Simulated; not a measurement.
H$_{2}$O, triplet, at the geometry of the source list (a higher spin typed on purpose: for a closed-shell molecule this is an excited state); CCSD(T)/cc-pVTZ.

Here is a job for the program.
Input:
```yaml
crystal:
  periodic: [false, false, false]
  atoms:
    - {symbol: O, position_ang: [0.00700000, 0.37900000, -0.00000000]}
    - {symbol: H, position_ang: [-0.77590000, -0.17530000, -0.00000000]}
    - {symbol: H, position_ang: [0.76890000, -0.20370000, 0.00000000]}
basis:
  gaussian:
    orbitals: cc-pVTZ
magnetization: {spin_polarized: true, initial_magnetization: 2}
correlation: {method: ccsd_t, electrons: outside_noble_gas}
accuracy: high
```

What the program printed (banner, timings and long lists left out):

```
Functional definition: HF
916 factors; integrals over basis functions are off by at most 3.1e-9 eV
mean field evaluation 1: about -2062.5570 eV, gradient 1.0e1 eV
mean field evaluation 2: about -2062.5790 eV, gradient 1.0e1 eV
mean field evaluation 4: about -2063.1542 eV, gradient 8.4e-1 eV
mean field evaluation 8: about -2063.1607 eV, gradient 3.3e-4 eV
mean field evaluation 16: about -2063.1332 eV, gradient 8.5e-1 eV
mean field evaluation 32: about -2060.9125 eV, gradient 2.2e-1 eV
mean field evaluation 64: about -2060.9611 eV, gradient 5.8e-4 eV
mean field -2063.16072922 eV, -75.8197583384 hartree, gradient 5.9e-8 eV, S^2 2.006135; 4 other end points of the search recorded, 0 dependent functions left out
determinant -2063.16072922 eV, -75.8197583384 hartree, with singles and doubles -2069.39042581 eV, -76.0486954653 hartree
determinant -2060.96111324 eV, -75.7389239421 hartree, with singles and doubles -2067.16460879 eV, -75.9668981985 hartree
determinant -2060.91305620 eV, -75.7371578781 hartree, with singles and doubles -2067.19149734 eV, -75.9678863345 hartree
1 core orbitals not correlated
reference -2063.16072922 eV, -75.8197583384 hartree; 5, 3 occupied and 52, 54 virtual orbitals, 916 factors
second order -5.78312235 eV of doubles, -0.00000000 eV of singles
cycle   1  -6.18670353 eV  change   -6.0e-1 eV  update   1.4e-2
cycle   2  -6.20240172 eV  change   -1.6e-2 eV  update   3.6e-3
cycle   3  -6.20291431 eV  change   -5.1e-4 eV  update   1.3e-3
cycle   4  -6.20332012 eV  change   -4.1e-4 eV  update   4.0e-4
cycle   5  -6.20332130 eV  change   -1.2e-6 eV  update   1.0e-4
cycle   6  -6.20331056 eV  change    1.1e-5 eV  update   2.6e-5
cycle   7  -6.20331330 eV  change   -2.7e-6 eV  update   7.2e-6
cycle   8  -6.20331178 eV  change    1.5e-6 eV  update   2.3e-6
cycle   9  -6.20331152 eV  change    2.6e-7 eV  update   7.3e-7
cycle  10  -6.20331149 eV  change    2.6e-8 eV  update   2.2e-7
cycle  11  -6.20331140 eV  change    8.9e-8 eV  update   1.0e-7
cycle  12  -6.20331139 eV  change    1.6e-8 eV  update   4.9e-8
cycle  13  -6.20331139 eV  change   -6.1e-9 eV  update   3.0e-8
cycle  14  -6.20331140 eV  change   -6.7e-9 eV  update   2.0e-8
cycle  15  -6.20331139 eV  change    1.6e-8 eV  update   1.3e-8
cycle  16  -6.20331134 eV  change    4.1e-8 eV  update   4.4e-8
cycle  17  -6.20331133 eV  change    1.2e-8 eV  update   1.3e-8
cycle  18  -6.20331133 eV  change    3.2e-9 eV  update   3.2e-9
cycle  19  -6.20331133 eV  change  -7.6e-11 eV  update  8.3e-10
perturbative correction -0.16280184 eV, -0.0059828574 hartree
Total energy: -2069.52684240 eV, -76.0537086824 hartree
```
